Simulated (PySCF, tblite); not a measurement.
# C₂H₄F₂O: deprotonation, NMR shifts, part 2 of 3

tblite 0.8.0 and PySCF 2.14.0. Atoms count from 0. Earlier steps stand in the parts before.

## 9. Geometry optimisation at PBE0-D3(BJ)/ma-def2-SVP

This step treats C2H3F2O−.

What the job is given:

```
{"job": {"xc": "PBE0", "basis": "ma-def2-SVP", "d3": "d3bj", "grid": 1, "kind": "geom"}, "charge": -1, "multiplicity": 1}
O     -1.024256     0.758605    -0.505685
C     -0.487111    -0.002988     0.398738
C      0.754619    -0.488376     0.410998
F      1.174956    -1.294568     1.461472
F      0.486733     1.264502    -2.282853
H     -0.247142     1.014412    -1.411985
H     -1.142174    -0.266615     1.239804
H      1.523270    -0.334141    -0.323523
```

The program printed:

```text
step   0  E = -352.35675528  max force = 0.012977
step   1  E = -352.35779848  max force = 0.017462
step   2  E = -352.34671709  max force = 0.042788
step   3  E = -352.35615041  max force = 0.020274
step   4  E = -352.35790494  max force = 0.011358
step   5  E = -352.35839915  max force = 0.006236
step   6  E = -352.35848512  max force = 0.004739
step   7  E = -352.35868370  max force = 0.001020
step   8  E = -352.35866838  max force = 0.001669
step   9  E = -352.35870231  max force = 0.000460
step  10  E = -352.35870703  max force = 0.000512
step  11  E = -352.35871274  max force = 0.000594
step  12  E = -352.35872337  max force = 0.000485
step  13  E = -352.35873403  max force = 0.000226
optimisation converged
```

Wall time 33 s (1 thread of Arm Neoverse V2, shared host).

The steps of the relaxation: (the energy doesn't fall at every step)

| step | energy from step 0 (eV) | largest force component (eV/Å) |
| --- | --- | --- |
| 0 | 0.0000 | 0.6673 |
| 1 | -0.0284 | 0.8979 |
| 2 | 0.2732 | 2.2002 |
| 3 | 0.0165 | 1.0425 |
| 4 | -0.0313 | 0.5841 |
| 5 | -0.0447 | 0.3207 |
| 6 | -0.0471 | 0.2437 |
| 7 | -0.0525 | 0.0525 |
| 8 | -0.0521 | 0.0858 |
| 9 | -0.0530 | 0.0237 |
| 10 | -0.0531 | 0.0263 |
| 11 | -0.0533 | 0.0305 |
| 12 | -0.0536 | 0.0249 |
| 13 | -0.0538 | 0.0116 |

Close pairs (by a distance rule), those that changed most:

| bond | before (Å) | after (Å) | change (Å) |
| --- | --- | --- | --- |
| F4–H5 | 1.166 | 1.066 | -0.100 |
| O0–H5 | 1.221 | 1.301 | +0.080 |
| C1–C2 | 1.333 | 1.355 | +0.021 |
| C2–H7 | 1.074 | 1.091 | +0.016 |
| C1–H6 | 1.098 | 1.113 | +0.014 |
| C2–F3 | 1.389 | 1.384 | -0.005 |
| O0–C1 | 1.299 | 1.295 | -0.004 |

The next job starts from the end point, and lists it.

| at the end point | value |
| --- | --- |
| point group (found at 0.08 Å tolerance) | Cs |
| rotational constants (GHz, main isotopes) | 10.759, 2.025, 1.705 |

## 10. Harmonic vibrations (C2H3F2O−, F.[O-]/C=C/F): PBE0-D3(BJ)/ma-def2-SVP

What the job is given:

```
{"job": {"xc": "PBE0", "basis": "ma-def2-SVP", "d3": "d3bj", "grid": 2, "kind": "hessian"}, "charge": -1, "multiplicity": 1}
O     -0.969360     0.726384    -0.458563
C     -0.419295    -0.006937     0.455530
C      0.832742    -0.523077     0.488647
F      1.225763    -1.286918     1.574034
F      0.299046     1.296095    -2.373579
H     -0.260320     1.032753    -1.505434
H     -1.046067    -0.255819     1.340384
H      1.614925    -0.410579    -0.263049
```

The program printed:

```text
coarse grid: 7296 points
cycle   1  E = -352.1621851030  dE =  3.337e-01  |g| = 8.519e-01  |ddm| = 3.119e+00
cycle   2  E = -351.8249543031  dE =  3.372e-01  |g| = 1.559e+00  |ddm| = 4.012e+00
cycle   3  E = -352.2924205722  dE = -4.675e-01  |g| = 2.372e-01  |ddm| = 3.246e+00
cycle   4  E = -352.3030834863  dE = -1.066e-02  |g| = 8.258e-02  |ddm| = 2.957e-01
cycle   5  E = -352.3042271651  dE = -1.144e-03  |g| = 2.302e-02  |ddm| = 9.508e-02
cycle   6  E = -352.3043485426  dE = -1.214e-04  |g| = 4.965e-03  |ddm| = 2.851e-02
cycle   7  E = -352.3043540131  dE = -5.471e-06  |g| = 1.280e-03  |ddm| = 6.423e-03
final grid: 72952 points
cycle   8  E = -352.3587670398  dE = -1.678e-05  |g| = 9.360e-03  |ddm| = 3.340e-02
cycle   9  E = -352.3587342817  dE =  3.276e-05  |g| = 1.612e-02  |ddm| = 2.072e-02
cycle  10  E = -352.3587829082  dE = -4.863e-05  |g| = 1.653e-03  |ddm| = 1.565e-02
cycle  11  E = -352.3587835300  dE = -6.218e-07  |g| = 2.342e-04  |ddm| = 1.938e-03
cycle  12  E = -352.3587835401  dE = -1.017e-08  |g| = 7.160e-05  |ddm| = 3.405e-04
cycle  13  E = -352.3587835411  dE = -9.965e-10  |g| = 2.286e-05  |ddm| = 9.294e-05
cycle  14  E = -352.3587835412  dE = -8.697e-11  |g| = 8.327e-06  |ddm| = 4.406e-05
converged SCF energy = -352.3587835412

mode    cm-1
  1      73.0
  2     110.3
  3     311.9
  4     322.4
  5     508.7
  6     586.3
  7     665.6
  8     958.3
  9    1064.6
 10    1251.2
 11    1299.6
 12    1300.5
 13    1334.4
 14    1416.2
 15    1597.9
 16    1834.6
 17    2992.2
 18    3251.6
ZPE 124.886  H(298)-E 142.528  G(298)-E 47.040 kJ/mol  S 320.27 J/(mol K)
```

Wall time 86 s (1 thread of Arm Neoverse V2, shared host); peak memory 1.5 GiB.

Zero-point energy 124.89 kJ/mol (xTB gave 116.86).

## 11. Relaxing the molecule with GFN2-xTB

This step treats C2H3F2O−, `[O-]CC(F)F`.

What the job is given:

```
{"job": {"kind": "relax", "xc": "GFN2-xTB", "basis": "xTB"}, "charge": -1, "multiplicity": 1}
O     -0.853200     1.335600     0.174800
C     -0.706000    -0.023700    -0.006900
C      0.758400    -0.384300    -0.311400
F      1.540700     0.042600     0.691200
F      0.875200    -1.719800    -0.430100
H     -0.998100    -0.617600     0.901500
H     -1.333700    -0.349300    -0.830500
H      1.119500     0.117900    -1.229300
```

The program printed:

```text
step      E/eV     max force
  0    -530.92343    3.182
  1    -531.11088    1.141
  2    -531.14374    0.814
  3    -531.16454    0.494
  4    -531.17315    0.215
  5    -531.17655    0.243
  6    -531.18193    0.275
  7    -531.18529    0.209
  8    -531.18819    0.177
  9    -531.19041    0.146
 10    -531.19276    0.163
 11    -531.19491    0.161
 12    -531.19691    0.150
 13    -531.19889    0.131
 14    -531.20093    0.144
 15    -531.20291    0.142
 16    -531.20467    0.147
 17    -531.20627    0.127
 18    -531.20788    0.117
 19    -531.20959    0.130
 20    -531.21152    0.155
 21    -531.21393    0.197
 22    -531.21710    0.200
 23    -531.22091    0.248
 24    -531.22458    0.224
 25    -531.22730    0.140
 26    -531.22894    0.097
 27    -531.22992    0.080
 28    -531.23058    0.107
 29    -531.23073    0.076
 30    -531.23128    0.056
 31    -531.23150    0.045
 32    -531.23178    0.038
 33    -531.23186    0.036
 34    -531.23198    0.033
 35    -531.23206    0.029
 36    -531.23217    0.032
 37    -531.23222    0.018
 38    -531.23224    0.010
 39    -531.23225    0.007
```

The steps of the relaxation: (not every step is listed)

| step | energy from step 0 (eV) | largest force (eV/Å) |
| --- | --- | --- |
| 0 | 0.0000 | 3.1824 |
| 1 | -0.1874 | 1.1407 |
| 2 | -0.2203 | 0.8140 |
| 3 | -0.2411 | 0.4937 |
| 4 | -0.2497 | 0.2154 |
| 5 | -0.2531 | 0.2433 |
| 6 | -0.2585 | 0.2750 |
| 7 | -0.2619 | 0.2090 |
| 8 | -0.2648 | 0.1768 |
| 10 | -0.2693 | 0.1628 |
| 12 | -0.2735 | 0.1495 |
| 14 | -0.2775 | 0.1441 |
| 16 | -0.2812 | 0.1466 |
| 18 | -0.2844 | 0.1167 |
| 20 | -0.2881 | 0.1546 |
| 22 | -0.2937 | 0.1997 |
| 24 | -0.3011 | 0.2240 |
| 26 | -0.3055 | 0.0969 |
| 28 | -0.3071 | 0.1066 |
| 30 | -0.3078 | 0.0558 |
| 32 | -0.3083 | 0.0377 |
| 34 | -0.3085 | 0.0334 |
| 35 | -0.3086 | 0.0295 |
| 36 | -0.3087 | 0.0316 |
| 37 | -0.3088 | 0.0181 |
| 38 | -0.3088 | 0.0103 |
| 39 | -0.3088 | 0.0071 |

Distances of close pairs at the start and the end, largest changes first:

| bond | before (Å) | after (Å) | change (Å) |
| --- | --- | --- | --- |
| O0–C1 | 1.379 | 1.294 | -0.085 |
| C1–H6 | 1.086 | 1.148 | +0.062 |
| C1–C2 | 1.539 | 1.576 | +0.038 |
| C2–F4 | 1.346 | 1.383 | +0.038 |
| C2–F3 | 1.341 | 1.370 | +0.029 |
| C1–H5 | 1.124 | 1.140 | +0.016 |
| C2–H7 | 1.107 | 1.098 | -0.008 |

The end geometry stands in the next job.

## 12. Harmonic vibrations with GFN2-xTB

What the job is given:

```
{"job": {"kind": "ir", "xc": "GFN2-xTB", "basis": "xTB"}, "charge": -1, "multiplicity": 1}
O     -0.967105     1.325806    -0.121937
C     -0.743458     0.059396     0.020615
C      0.745546    -0.349485    -0.296856
F      1.577753    -0.285427     0.789878
F      0.885339    -1.653925    -0.735733
H     -0.932241    -0.369755     1.059218
H     -1.334538    -0.627537    -0.684105
H      1.171440     0.302214    -1.071763
```

The program printed:

```text
mode    cm-1     km/mol
  1      71.7     14.90
  2     240.5     12.93
  3     383.0     16.93
  4     393.7     26.33
  5     522.4      3.69
  6     808.2     64.77
  7     935.6    197.22
  8    1013.6     34.60
  9    1057.8     40.75
 10    1227.4    157.09
 11    1243.0    156.19
 12    1256.0    127.71
 13    1290.4     62.85
 14    1356.0     79.32
 15    1489.8     89.92
 16    2218.3    519.82
 17    2415.7    403.06
 18    2918.2     84.65
ZPE 124.659  H(298)-E 140.866  G(298)-E 49.511 kJ/mol  S 306.41 J/(mol K)
```

The strongest bands and the atoms that carry them (share of the mass-weighted mode):

| cm⁻¹ | km/mol | atoms |
| --- | --- | --- |
| 936 | 197.2 | C2 52 %, F4 14 %, C1 12 % |
| 1227 | 157.1 | H7 46 %, C2 20 %, C1 11 %, O0 10 % |
| 1243 | 156.2 | H5 27 %, H7 20 %, C1 18 %, H6 17 % |
| 1256 | 127.7 | H7 53 %, C1 23 %, O0 17 % |
| 1490 | 89.9 | H6 47 %, H5 46 % |
| 2218 | 519.8 | H6 68 %, H5 26 % |
| 2416 | 403.1 | H5 70 %, H6 28 % |
| 2918 | 84.7 | H7 93 % |

## 13. Geometry optimisation at PBE0-D3(BJ)/ma-def2-SVP

This step treats C2H3F2O−, `[O-]CC(F)F`.

Settings changed since step 12:

```diff
@@ -1,2 +1,2 @@
-{"job": {"kind": "ir", "xc": "GFN2-xTB", "basis": "xTB"}, "charge": -1, "multiplicity": 1}
+{"job": {"xc": "PBE0", "basis": "ma-def2-SVP", "d3": "d3bj", "grid": 1, "kind": "geom"}, "charge": -1, "multiplicity": 1}
 O     -0.967105     1.325806    -0.121937
```

The program printed:

```text
step   0  E = -352.31873900  max force = 0.025266
step   1  E = -352.32096769  max force = 0.007626
step   2  E = -352.32152468  max force = 0.005959
step   3  E = -352.32170507  max force = 0.001774
step   4  E = -352.32170671  max force = 0.002316
step   5  E = -352.32171286  max force = 0.001745
step   6  E = -352.32171977  max force = 0.000844
step   7  E = -352.32172259  max force = 0.000249
optimisation converged
```

It took 19 s on 1 thread of Arm Neoverse V2, shared host.

The steps of the relaxation:

| step | energy from step 0 (eV) | largest force component (eV/Å) |
| --- | --- | --- |
| 0 | 0.0000 | 1.2992 |
| 1 | -0.0606 | 0.3921 |
| 2 | -0.0758 | 0.3064 |
| 3 | -0.0807 | 0.0912 |
| 4 | -0.0808 | 0.1191 |
| 5 | -0.0809 | 0.0897 |
| 6 | -0.0811 | 0.0434 |
| 7 | -0.0812 | 0.0128 |

Distances of close pairs at the start and the end, largest changes first:

| bond | before (Å) | after (Å) | change (Å) |
| --- | --- | --- | --- |
| C1–C2 | 1.576 | 1.528 | -0.049 |
| O0–C1 | 1.294 | 1.321 | +0.027 |
| C2–H7 | 1.098 | 1.105 | +0.006 |
| C2–F4 | 1.383 | 1.388 | +0.005 |
| C1–H6 | 1.148 | 1.144 | -0.004 |
| C1–H5 | 1.140 | 1.142 | +0.002 |
| C2–F3 | 1.370 | 1.371 | +0.000 |

The final coordinates are the input of the step that follows.

| at the end point | value |
| --- | --- |
| point group (found at 0.08 Å tolerance) | C1 |
| rotational constants (GHz, main isotopes) | 9.200, 3.745, 2.872 |

## 14. Harmonic vibrations (C₂H₃F₂O−, [O-]CC(F)F): PBE0-D3(BJ)/ma-def2-SVP

What the job is given:

```
{"job": {"xc": "PBE0", "basis": "ma-def2-SVP", "d3": "d3bj", "grid": 2, "kind": "hessian"}, "charge": -1, "multiplicity": 1}
O     -0.900514     1.358684    -0.335250
C     -0.718801     0.052372    -0.266378
C      0.740169    -0.349641    -0.057910
F      1.199904    -0.040816     1.195907
F      0.944397    -1.717077    -0.183796
H     -1.266589    -0.498143     0.570385
H     -0.999767    -0.550158    -1.196882
H      1.407964     0.152891    -0.780281
```

The program printed:

```text
coarse grid: 7296 points
cycle   1  E = -352.0441094685  dE =  5.475e-01  |g| = 1.033e+00  |ddm| = 2.872e+00
cycle   2  E = -347.9608067268  dE =  4.083e+00  |g| = 3.073e+00  |ddm| = 1.846e+02
cycle   3  E = -352.1665781029  dE = -4.206e+00  |g| = 6.729e-01  |ddm| = 1.845e+02
cycle   4  E = -352.2571756387  dE = -9.060e-02  |g| = 2.218e-01  |ddm| = 7.698e-01
cycle   5  E = -352.2673597721  dE = -1.018e-02  |g| = 4.485e-02  |ddm| = 4.021e-01
cycle   6  E = -352.2676069596  dE = -2.472e-04  |g| = 2.184e-02  |ddm| = 6.563e-02
cycle   7  E = -352.2676918195  dE = -8.486e-05  |g| = 6.396e-03  |ddm| = 2.448e-02
cycle   8  E = -352.2676986979  dE = -6.878e-06  |g| = 1.921e-03  |ddm| = 6.979e-03
final grid: 72952 points
cycle   9  E = -352.3216503333  dE = -1.309e-05  |g| = 9.845e-03  |ddm| = 3.376e-02
cycle  10  E = -352.3216135411  dE =  3.679e-05  |g| = 1.714e-02  |ddm| = 2.633e-02
cycle  11  E = -352.3216674927  dE = -5.395e-05  |g| = 1.333e-03  |ddm| = 2.014e-02
cycle  12  E = -352.3216678399  dE = -3.472e-07  |g| = 1.994e-04  |ddm| = 1.778e-03
cycle  13  E = -352.3216678468  dE = -6.826e-09  |g| = 4.147e-05  |ddm| = 3.509e-04
cycle  14  E = -352.3216678471  dE = -3.014e-10  |g| = 2.018e-05  |ddm| = 1.135e-04
cycle  15  E = -352.3216678472  dE = -9.948e-11  |g| = 1.475e-06  |ddm| = 2.529e-05
converged SCF energy = -352.3216678472

mode    cm-1
  1     144.0
  2     249.9
  3     428.9
  4     475.1
  5     574.9
  6     877.5
  7    1011.3
  8    1104.7
  9    1117.6
 10    1233.7
 11    1260.3
 12    1303.2
 13    1366.8
 14    1398.5
 15    1445.0
 16    2597.6
 17    2646.2
 18    3081.1
ZPE 133.481  H(298)-E 148.761  G(298)-E 59.271 kJ/mol  S 300.15 J/(mol K)
```

Run time: 85 s. Hardware: 1 thread of Arm Neoverse V2, shared host; peak memory 1.5 GiB.

Zero-point energy 133.48 kJ/mol (xTB gave 124.66).

## 15. Single point (C2H3F2O−, [O-]CC(F)F): wB97X-D3(BJ)/ma-def2-TZVP

Geometry: PBE0-D3(BJ)/ma-def2-SVP.

Settings changed since step 14:

```diff
@@ -1,2 +1,2 @@
-{"job": {"xc": "PBE0", "basis": "ma-def2-SVP", "d3": "d3bj", "grid": 2, "kind": "hessian"}, "charge": -1, "multiplicity": 1}
+{"job": {"kind": "sp", "xc": "wB97X", "basis": "ma-def2-TZVP", "d3": "d3bj", "grid": 2}, "charge": -1, "multiplicity": 1}
 O     -0.900514     1.358684    -0.335250
```

The program printed:

```text
coarse grid: 7296 points
cycle   1  E = -352.8698853856  dE =  6.325e-01  |g| = 1.184e+00  |ddm| = 1.942e+00
cycle   2  E = -352.6176642549  dE =  2.522e-01  |g| = 1.705e+00  |ddm| = 6.858e+00
cycle   3  E = -353.1336896056  dE = -5.160e-01  |g| = 1.536e-01  |ddm| = 6.045e+00
cycle   4  E = -353.1367448436  dE = -3.055e-03  |g| = 8.366e-02  |ddm| = 1.572e-01
cycle   5  E = -353.1378199344  dE = -1.075e-03  |g| = 9.106e-03  |ddm| = 1.552e-01
cycle   6  E = -353.1378452991  dE = -2.536e-05  |g| = 3.045e-03  |ddm| = 5.276e-02
cycle   7  E = -353.1378487247  dE = -3.426e-06  |g| = 1.048e-03  |ddm| = 1.489e-02
final grid: 72952 points
cycle   8  E = -353.1430863454  dE = -5.859e-05  |g| = 6.631e-03  |ddm| = 3.198e-02
cycle   9  E = -353.1430851671  dE =  1.178e-06  |g| = 7.034e-03  |ddm| = 8.220e-03
cycle  10  E = -353.1430922660  dE = -7.099e-06  |g| = 7.063e-04  |ddm| = 5.216e-03
cycle  11  E = -353.1430923562  dE = -9.026e-08  |g| = 3.371e-04  |ddm| = 9.949e-04
cycle  12  E = -353.1430923798  dE = -2.356e-08  |g| = 7.885e-05  |ddm| = 4.511e-04
cycle  13  E = -353.1430923829  dE = -3.124e-09  |g| = 3.270e-05  |ddm| = 2.107e-04
converged SCF energy = -353.1430923829
```

It took 6.3 s on 1 thread of Arm Neoverse V2, shared host; peak memory 0.65 GiB.

## 16. Optimising the geometry with GFN2-xTB

This step treats C2H3F2O−, `OC[C-](F)F`.

What the job is given:

```
{"job": {"kind": "relax", "xc": "GFN2-xTB", "basis": "xTB"}, "charge": -1, "multiplicity": 1}
O     -0.853200     1.335600     0.174800
C     -0.706000    -0.023700    -0.006900
C      0.758400    -0.384300    -0.311400
F      1.540700     0.042600     0.691200
F      0.875200    -1.719800    -0.430100
H     -0.361900     1.631900     0.929200
H     -0.986600    -0.610100     0.899300
H     -1.322700    -0.346100    -0.814400
```

The program printed:

```text
step      E/eV     max force
  0    -529.59795    6.683
  1    -530.28225    1.716
  2    -530.33703    0.752
  3    -530.36147    0.428
  4    -530.37148    0.335
  5    -530.38400    0.381
  6    -530.39086    0.331
  7    -530.39747    0.238
  8    -530.40311    0.308
  9    -530.40864    0.328
 10    -530.41413    0.265
 11    -530.41955    0.210
 12    -530.42508    0.195
 13    -530.43008    0.231
 14    -530.43379    0.209
 15    -530.43596    0.242
 16    -530.43796    0.195
 17    -530.43978    0.148
 18    -530.44321    0.155
 19    -530.44459    0.162
 20    -530.44645    0.117
 21    -530.44713    0.086
 22    -530.44771    0.095
 23    -530.44808    0.059
 24    -530.44825    0.037
 25    -530.44833    0.027
 26    -530.44841    0.031
 27    -530.44848    0.026
 28    -530.44853    0.021
 29    -530.44856    0.022
 30    -530.44860    0.023
 31    -530.44865    0.026
 32    -530.44869    0.021
 33    -530.44872    0.020
 34    -530.44875    0.021
 35    -530.44880    0.033
 36    -530.44886    0.038
 37    -530.44893    0.029
 38    -530.44899    0.034
 39    -530.44907    0.042
 40    -530.44916    0.039
 41    -530.44924    0.027
 42    -530.44929    0.024
 43    -530.44933    0.026
 44    -530.44939    0.027
 45    -530.44949    0.044
 46    -530.44963    0.047
 47    -530.44976    0.034
 48    -530.44986    0.031
 49    -530.44991    0.024
 50    -530.44995    0.014
 51    -530.44997    0.009
 52    -530.44998    0.005
```

Along the way: (not every step is listed)

| step | energy from step 0 (eV) | largest force (eV/Å) |
| --- | --- | --- |
| 0 | 0.0000 | 6.6833 |
| 1 | -0.6843 | 1.7155 |
| 2 | -0.7391 | 0.7517 |
| 3 | -0.7635 | 0.4284 |
| 4 | -0.7735 | 0.3347 |
| 5 | -0.7861 | 0.3809 |
| 6 | -0.7929 | 0.3307 |
| 7 | -0.7995 | 0.2377 |
| 8 | -0.8052 | 0.3075 |
| 11 | -0.8216 | 0.2096 |
| 14 | -0.8358 | 0.2091 |
| 17 | -0.8418 | 0.1484 |
| 20 | -0.8485 | 0.1173 |
| 23 | -0.8501 | 0.0586 |
| 26 | -0.8505 | 0.0309 |
| 29 | -0.8506 | 0.0225 |
| 32 | -0.8507 | 0.0209 |
| 35 | -0.8509 | 0.0333 |
| 38 | -0.8510 | 0.0340 |
| 41 | -0.8513 | 0.0266 |
| 44 | -0.8514 | 0.0275 |
| 47 | -0.8518 | 0.0341 |
| 48 | -0.8519 | 0.0313 |
| 49 | -0.8520 | 0.0239 |
| 50 | -0.8520 | 0.0145 |
| 51 | -0.8520 | 0.0095 |
| 52 | -0.8520 | 0.0051 |

Distances of close pairs at the start and the end, largest changes first:

| bond | before (Å) | after (Å) | change (Å) |
| --- | --- | --- | --- |
| C2–F3 | 1.341 | 1.479 | +0.138 |
| C2–F4 | 1.346 | 1.454 | +0.108 |
| O0–C1 | 1.379 | 1.427 | +0.048 |
| C1–H7 | 1.066 | 1.097 | +0.031 |
| O0–H5 | 0.948 | 0.965 | +0.017 |
| C1–H6 | 1.115 | 1.111 | -0.004 |
| C1–C2 | 1.539 | 1.536 | -0.003 |

The final coordinates are the input of the step that follows.

## 17. Infrared spectrum with GFN2-xTB

What the job is given:

```
{"job": {"kind": "ir", "xc": "GFN2-xTB", "basis": "xTB"}, "charge": -1, "multiplicity": 1}
O     -0.986482     1.314165     0.298754
C     -0.712773    -0.063349     0.043643
C      0.761026    -0.236056    -0.352122
F      1.469149    -0.056049     0.933991
F      0.909855    -1.669343    -0.544781
H     -0.142232     1.665013     0.607277
H     -1.006531    -0.652676     0.938892
H     -1.348283    -0.375628    -0.794111
```

The program printed:

```text
mode    cm-1     km/mol
  1      52.0      3.77
  2     217.8     21.06
  3     308.7    130.27
  4     363.6      2.93
  5     435.2     15.86
  6     476.6      3.66
  7     702.6    157.15
  8     863.1     65.35
  9     942.5    137.19
 10    1035.5     11.47
 11    1058.7     66.92
 12    1160.2     25.32
 13    1255.0     23.09
 14    1335.3     84.03
 15    1480.1     14.42
 16    2702.9    239.52
 17    2917.4    119.45
 18    3526.2     18.13
ZPE 124.611  H(298)-E 142.319  G(298)-E 48.443 kJ/mol  S 314.86 J/(mol K)
```

The strongest bands and the atoms that carry them (share of the mass-weighted mode):

| cm⁻¹ | km/mol | atoms |
| --- | --- | --- |
| 309 | 130.3 | H5 64 %, O0 13 % |
| 703 | 157.2 | C2 49 %, F3 31 % |
| 863 | 65.3 | C2 48 %, F4 18 %, C1 14 % |
| 942 | 137.2 | C2 54 %, C1 19 % |
| 1059 | 66.9 | C1 42 %, O0 33 %, H7 15 % |
| 1335 | 84.0 | H5 34 %, H7 30 %, C1 19 %, H6 11 % |
| 2703 | 239.5 | H6 93 % |
| 2917 | 119.5 | H7 93 % |

## 18. Optimising the geometry at PBE0-D3(BJ)/ma-def2-SVP

This step treats C₂H₃F₂O−, `OC[C-](F)F`.

Settings changed since step 17:

```diff
@@ -1,2 +1,2 @@
-{"job": {"kind": "ir", "xc": "GFN2-xTB", "basis": "xTB"}, "charge": -1, "multiplicity": 1}
+{"job": {"xc": "PBE0", "basis": "ma-def2-SVP", "d3": "d3bj", "grid": 1, "kind": "geom"}, "charge": -1, "multiplicity": 1}
 O     -0.986482     1.314165     0.298754
```

The program printed:

```text
step   0  E = -352.27917899  max force = 0.012260
step   1  E = -352.28042847  max force = 0.006672
step   2  E = -352.28110150  max force = 0.003095
step   3  E = -352.28203855  max force = 0.005148
step   4  E = -352.28352833  max force = 0.009666
step   5  E = -352.28417302  max force = 0.005683
step   6  E = -352.28485244  max force = 0.005169
step   7  E = -352.28503062  max force = 0.001868
step   8  E = -352.28508099  max force = 0.000968
step   9  E = -352.28511180  max force = 0.001260
step  10  E = -352.28513195  max force = 0.000547
step  11  E = -352.28513747  max force = 0.000335
optimisation converged
```

It took 33 s on 1 thread of Arm Neoverse V2, shared host.

Relaxation path:

| step | energy from step 0 (eV) | largest force component (eV/Å) |
| --- | --- | --- |
| 0 | 0.0000 | 0.6304 |
| 1 | -0.0340 | 0.3431 |
| 2 | -0.0523 | 0.1592 |
| 3 | -0.0778 | 0.2647 |
| 4 | -0.1184 | 0.4970 |
| 5 | -0.1359 | 0.2922 |
| 6 | -0.1544 | 0.2658 |
| 7 | -0.1592 | 0.0961 |
| 8 | -0.1606 | 0.0498 |
| 9 | -0.1614 | 0.0648 |
| 10 | -0.1620 | 0.0281 |
| 11 | -0.1621 | 0.0172 |

Distances of close pairs at the start and the end, largest changes first:

| bond | before (Å) | after (Å) | change (Å) |
| --- | --- | --- | --- |
| C2–F3 | 1.479 | 1.427 | -0.052 |
| C2–F4 | 1.454 | 1.427 | -0.027 |
| C1–C2 | 1.536 | 1.515 | -0.021 |
| C1–H7 | 1.097 | 1.108 | +0.011 |
| O0–H5 | 0.965 | 0.976 | +0.011 |
| O0–C1 | 1.427 | 1.419 | -0.008 |
| C1–H6 | 1.111 | 1.112 | +0.001 |

The end geometry stands in the next job.

| at the end point | value |
| --- | --- |
| point group (found at 0.08 Å tolerance) | C1 |
| rotational constants (GHz, main isotopes) | 8.884, 3.651, 2.840 |

(Part 2 of 3 ends here.)
